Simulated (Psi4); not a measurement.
# BNH4 (SMILES BN) at B3LYP/6-31G(d) (Cartesian functions)

Aim: the energy change on altering one bond length of BNH4 at B3LYP/6-31G* (Cartesian functions), from 2 runs. 

The calculation is run with Psi4 1.11.

## 1. The structure to begin with

BNH4: 6 atoms, total charge 0, spin state singlet. As SMILES, `BN`. The shape is that of a PBE0-D4/def2-TZVP optimisation.

Bond lengths: B1–N2 1.385 Å, B1–H3 1.197 Å, B1–H4 1.197 Å, N2–H5 1.006 Å, N2–H6 1.006 Å. Angles: B1–N2–H5 123.2°, B1–N2–H6 123.2°, N2–B1–H3 119.0°, N2–B1–H4 119.0°, H5–N2–H6 113.5°, H3–B1–H4 122.0°.

## 2. A single-point energy at B3LYP/6-31G(d) (Cartesian functions)

Input file input.dat:

```
memory 1.6 GB

molecule molecule1 {
  0 1
  B
  N 1 r2
  H 1 r3 2 a3
  H 1 r4 3 a4 2 d4
  H 2 r5 1 a5 4 d5
  H 2 r6 5 a6 1 d6

  r2 = 1.384924
  r3 = 1.197064
  a3 = 119.00323
  r4 = 1.197036
  a4 = 121.98914
  d4 = 179.99388
  r5 = 1.005873
  a5 = 123.23009
  d5 = 0.00539
  r6 = 1.005781
  a6 = 113.53278
  d6 = -179.99309
  symmetry c1
  no_reorient
  no_com
}

set basis 6-31G*
set puream false
set e_convergence 1e-09
set d_convergence 1e-08
set scf_type pk
set dft_radial_points 99
set dft_spherical_points 590

e, wfn = energy("b3lyp", return_wfn=True)
oeprop(wfn, "QUADRUPOLE", "DIPOLE", "WIBERG_LOWDIN_INDICES")
print_variables()
```

On the command line:

```
$ psi4 -n 1 input.dat output.dat
```

output.dat:

```text
[...]
  Running in c1 symmetry.
[...]
  Nuclear repulsion =   32.316088889946734
[...]
  Multiplicity = 1
[...]
  Nalpha       = 8
  Nbeta        = 8
[...]
    Number of basis functions: 38
[...]
   @RKS iter   1:   -81.83354625928249   -3.24098e-01   1.76995e-02 DIIS/ADIIS
[...]
   @RKS iter   9:   -82.03922740453721   -5.54223e-13   3.37676e-09 DIIS
[...]
    Orbital Energies [Eh]
    ---------------------
    Doubly Occupied:
       1A    -14.335118     2A     -6.729946     3A     -0.867465
       4A     -0.520090     5A     -0.512656     6A     -0.384827
       7A     -0.312646     8A     -0.295323
[...]
  @RKS Final Energy:   -82.03922740453721
   => Energetics <=
    Nuclear Repulsion Energy =             32.3160888899467338
    One-Electron Energy =                -173.5253649416769122
    Two-Electron Energy =                  69.2728334111698416
    DFT Exchange-Correlation Energy =     -10.1027847639768833
    Empirical Dispersion Energy =           0.0000000000000000
    VV10 Nonlocal Energy =                  0.0000000000000000
    Total Energy =                        -82.0392274045372147
[...]
 Multipole Moments:
 ------------------------------------------------------------------------------------
     Multipole            Electronic (a.u.)      Nuclear  (a.u.)        Total (a.u.)
 ------------------------------------------------------------------------------------
 L = 1.  Multiply by 2.5417464519 to convert [e a0] to [Debye]
 Dipole X            :          0.0000913            0.0000023            0.0000936
 Dipole Y            :         -0.0000102           -0.0000636           -0.0000738
 Dipole Z            :          0.4314758            0.4099023            0.8413781
 Magnitude           :                                                    0.8413781
 L = 2.  Multiply by 1.3450342976 to convert [e a0^2] to [Debye ang]
 Quadrupole XX       :        -10.7026787            0.0000001          -10.7026786
 Quadrupole XY       :         -0.0006779            0.0007876            0.0001097
[...]
```

Wall time 6.6 s (1 thread of Intel Xeon Platinum 8375C at 2.90GHz (Ice Lake), shared host); peak memory 0.59 GiB.

## 3. The distorted shape: energy and forces at B3LYP/6-31G(d) (Cartesian functions)

Input file input.dat:

```
memory 1600 MB

molecule {
  B
  N 1 r2
  H 1 r3 2 a3
  H 1 r4 3 a4 2 d4
  H 2 r5 1 a5 4 d5
  H 2 r6 5 a6 1 d6

  r2 = 1.5927
  r3 = 1.197064
  a3 = 119.00324
  r4 = 1.197036
  a4 = 121.98914
  d4 = 179.99389
  r5 = 1.005873
  a5 = 123.23009
  d5 = 0.00537
  r6 = 1.005781
  a6 = 113.53278
  d6 = -179.99311
  symmetry c1
  no_reorient
  no_com
}

set globals {
  puream false
  e_convergence 1e-09
  d_convergence 1e-08
  scf_type pk
  dft_radial_points 99
  dft_spherical_points 590
}

E, wfn = gradient('b3lyp/6-31G*', return_wfn=True)
oeprop(wfn, 'DIPOLE', 'WIBERG_LOWDIN_INDICES', 'QUADRUPOLE')
```

On the command line:

```
$ psi4 -n 1 input.dat output.dat
```

output.dat:

```text
[...]
  Running in c1 symmetry.
[...]
  Nuclear repulsion =   30.057887825215516
[...]
  Multiplicity = 1
[...]
  Nalpha       = 8
  Nbeta        = 8
[...]
    Number of basis functions: 38
[...]
   @RKS iter   1:   -81.82781454872138   -4.93196e-01   1.71280e-02 ADIIS/DIIS
[...]
   @RKS iter  10:   -82.01652519305563   -3.26850e-13   3.37346e-09 DIIS
[...]
    Orbital Energies [Eh]
    ---------------------
    Doubly Occupied:
       1A    -14.331821     2A     -6.768453     3A     -0.835465
       4A     -0.501276     5A     -0.490625     6A     -0.380169
       7A     -0.332268     8A     -0.263874
[...]
  @RKS Final Energy:   -82.01652519305563
   => Energetics <=
    Nuclear Repulsion Energy =             30.0578878252155164
    One-Electron Energy =                -169.1178590478485830
    Two-Electron Energy =                  67.0786877348841841
    DFT Exchange-Correlation Energy =     -10.0352417053067438
    Empirical Dispersion Energy =           0.0000000000000000
    VV10 Nonlocal Energy =                  0.0000000000000000
    Total Energy =                        -82.0165251930556281
[...]
  -Total Gradient:
     Atom            X                  Y                   Z
    ------   -----------------  -----------------  -----------------
       1        0.000006626421    -0.000019352204    -0.091079718449
       2       -0.000001178258     0.000079405822     0.099741954270
       3       -0.000002980457     0.000216300325    -0.004787334772
       4       -0.000002203552    -0.000203418089    -0.004785260648
       5       -0.000000287487     0.004444505229     0.000476052120
       6        0.000000023295    -0.004517441230     0.000434409264
[...]
 Multipole Moments:
 ------------------------------------------------------------------------------------
     Multipole            Electronic (a.u.)      Nuclear  (a.u.)        Total (a.u.)
 ------------------------------------------------------------------------------------
 L = 1.  Multiply by 2.5417464519 to convert [e a0] to [Debye]
 Dipole X            :          0.0000910            0.0000022            0.0000932
 Dipole Y            :         -0.0000063           -0.0000637           -0.0000700
 Dipole Z            :          0.1076962            0.4787614            0.5864576
 Magnitude           :                                                    0.5864576
 L = 2.  Multiply by 1.3450342976 to convert [e a0^2] to [Debye ang]
 Quadrupole XX       :        -10.9347990            0.0000001          -10.9347989
 Quadrupole XY       :         -0.0006616            0.0007869            0.0001253
[...]
```

It took 7.8 s on 1 thread of Intel Xeon Platinum 8375C at 2.90GHz (Ice Lake), shared host; peak memory 0.6 GiB.

## 4. Outcome

Level: B3LYP/6-31G* (Cartesian functions).

| quantity | value |
| --- | --- |
| first shape: total energy | -82.03923 Eh |
| first shape: dipole moment | 2.14 D |
| first shape: HOMO energy | -8.04 eV |
| first shape: LUMO energy | 0.71 eV |
| first shape: HOMO–LUMO gap | 8.74 eV |
| distorted shape: total energy | -82.01653 Eh |
| distorted shape: dipole moment | 1.49 D |
| distorted shape: HOMO energy | -7.18 eV |
| distorted shape: LUMO energy | -0.17 eV |
| distorted shape: HOMO–LUMO gap | 7.01 eV |
| distorted shape: largest force on an atom | 5.129 eV/Å |
| energy change with the B1–N2 bond stretched from 1.385 to 1.593 Å | 0.618 eV |

**Reading.** With the B1–N2 bond stretched from 1.385 to 1.593 Å the energy rises by 0.62 eV (14.2 kcal/mol). The first shape isn't relaxed at this level, so the change isn't measured from a minimum.
